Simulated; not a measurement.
# CH6NSi: structure from calculated spectroscopic constants

These gas-phase data were calculated for one isomer of CH6NSi at BLYP-D3(BJ)/def2-SVP (harmonic, unscaled wavenumbers; equilibrium rotational constants with average atomic masses):

```
rotational constants            : 19.44, 6.349, 5.133 GHz
all wavenumbers above 1500 cm⁻¹ : 3515, 3429, 3042, 3029, 2943, 2057, 1510
```

Candidates:

(1) `[CH2][SiH2]N`, a doublet
(2) `C[SiH]N`, a doublet
(3) `CN[SiH2]`, a doublet

Question: Assign the data to one candidate and say why.

Answer: Candidate (2). 2 modes lie between 3250 and 3800 cm⁻¹, one for each N–H bond, while (3) has 1. 1 mode lies between 2000 and 2380 cm⁻¹, one for each Si–H bond, while (1) has 2.

The same quantities for all candidates:

|  | rotational constants (GHz) | wavenumbers above 1500 cm⁻¹ | E above the lowest, BLYP-D3(BJ)/def2-SVP (kcal/mol) |
| --- | --- | --- | --- |
| (1) | 19.32, 6.197, 5.305 | 3504, 3420, 3124, 3031, 2165, 2159, 1514 | 14.6 |
| (2) | 19.44, 6.349, 5.133 | 3515, 3429, 3042, 3029, 2943, 2057, 1510 | 0.0 |
| (3) | 34.27, 5.166, 4.727 | 3454, 3024, 2962, 2897, 2085, 2047 | 12.8 |

Each candidate is one conformer. Open shells are spin-unrestricted. Programs: an electronic-structure code.

Run times: 6 timed runs behind this (inputs of 9 atoms) needed 33 to 70 s of wall time each (median 53 s), on one thread of Intel Xeon 6975P-C (Granite Rapids). Launch command: `dft run input.yaml --threads 1 --pin off --max-ram 2610MiB --events-out events.jsonl --progress --plain --runs-dir runs`. The hosts were shared, and the program was a development build.
